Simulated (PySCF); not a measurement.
A molecule has these computed properties:

```
Item                                                                                                 Result
-----------------------------------------------------------------------------------------------  ----------
highest occupied level (B3LYP/def2-TZVP, PySCF; gas phase, geometry ωB97X-D3(BJ)/def2-SVP)         -8.77 eV
mean static polarisability (PBE/def2-TZVP, PySCF; gas phase, geometry B3LYP-D3(BJ)/def2-SVP)     62.4 bohr³
orbital gap (r2SCAN/def2-TZVP, PySCF; gas phase, geometry B3LYP-D3(BJ)/def2-SVP)                    5.27 eV
highest occupied level (PBE/def2-TZVP, PySCF; gas phase, geometry B3LYP-D3(BJ)/def2-SVP)           -7.64 eV
orbital gap (B3LYP/def2-TZVP, PySCF; gas phase, geometry ωB97X-D3(BJ)/def2-SVP)                     7.04 eV
dipole moment (PBE/def2-TZVP, PySCF; gas phase, geometry B3LYP-D3(BJ)/def2-SVP)                      0.00 D
mean static polarisability (B3LYP/def2-TZVP, PySCF; gas phase, geometry ωB97X-D3(BJ)/def2-SVP)   59.9 bohr³
orbital gap (PBE/def2-TZVP, PySCF; gas phase, geometry B3LYP-D3(BJ)/def2-SVP)                       4.85 eV
mean static polarisability (r2SCAN/def2-TZVP, PySCF; gas phase, geometry B3LYP-D3(BJ)/def2-SVP)  61.1 bohr³
```

Identify it.
(A) CCl4 (SMILES ClC(Cl)(Cl)Cl)
(B) C2H10N2Sn (SMILES C[N](C)[SnH2][NH2])
(C) C4H7ClSi (SMILES C=C=C(C)[SiH2]Cl)
(D) C3H4N2 (SMILES c1c[nH]cn1)

A, CCl4 (SMILES ClC(Cl)(Cl)Cl). The others differ: C2H10N2Sn (SMILES C[N](C)[SnH2][NH2]) has highest occupied level -4.62 eV (PBE/def2-TZVP, PySCF; gas phase, geometry r2SCAN-D4/def2-SVP) and orbital gap 3.76 eV (PBE/def2-TZVP, PySCF; gas phase, geometry r2SCAN-D4/def2-SVP); C4H7ClSi (SMILES C=C=C(C)[SiH2]Cl) has highest occupied level -7.37 eV (B3LYP/def2-TZVP, PySCF; gas phase, geometry TPSSh-D3(BJ)/def2-SVP) and highest occupied level -6.45 eV (PBE/def2-TZVP, PySCF; gas phase, geometry TPSSh-D3(BJ)/def2-SVP); C3H4N2 (SMILES c1c[nH]cn1) has dipole moment 3.69 D (PBE/def2-TZVP, PySCF; gas phase, geometry r2SCAN-D4/def2-SVP) and highest occupied level -5.63 eV (PBE/def2-TZVP, PySCF; gas phase, geometry r2SCAN-D4/def2-SVP).
